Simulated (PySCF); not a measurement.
Lewis adducts of Al(H)3 (names in square brackets) and free Lewis bases (SMILES), which are not bound to Al(H)3. Gas-phase values, no solvent. One relaxed conformer stands for each flexible species; it need not be the lowest. Strings in code marks are SMILES. All members: neutral, multiplicity 1. Level: B3LYP-D3(BJ)/def2-TZVP // B3LYP-D3(BJ)/def2-SVP (PySCF), beside PBE-D3(BJ)/def2-TZVP // B3LYP-D3(BJ)/def2-SVP (PySCF) at the same geometries. B3LYP has the VWN-RPA correlation part, as in Gaussian.  Orbital energies are measured against the vacuum level.

```
species          HOMO, PBE (eV)  HOMO, B3LYP-D3(BJ) (eV)
---------------  --------------  -----------------------
[Al(H)3(CO)]              -7.11                    -8.13
[Al(H)3(H2S)]             -6.57                    -7.65
[Al(H)3(NCH)]             -6.29                    -7.29
[Al(H)3(CH3OH)]           -6.15                    -7.23
`COC`                     -5.84                    -7.21
`CSC`                     -5.03                 withheld
`CN(C)C`                  -4.74                    -5.89
```

**Question.** Fit y = a + b·x, y being the HOMO at the first level, to the 6 complete rows by least squares, with x = the PBE value in eV. Give a, b and the rms residual, and predict the withheld value.

**Answer.** Means of the 6 rows: x̄ = -6.1167, ȳ = -7.2333 eV. Σ(x − x̄)² = 3.1951 and Σ(x − x̄)(y − ȳ) = 2.9451, so b = 0.922 and a = ȳ − b·x̄ = -1.594 eV. The rms residual is 0.109 eV. At x = -5.03 the line gives -6.23 eV. The run for `CSC` gave -6.05 eV, so the line is off by 0.18 eV, within twice the rms residual.

Codes: PySCF.
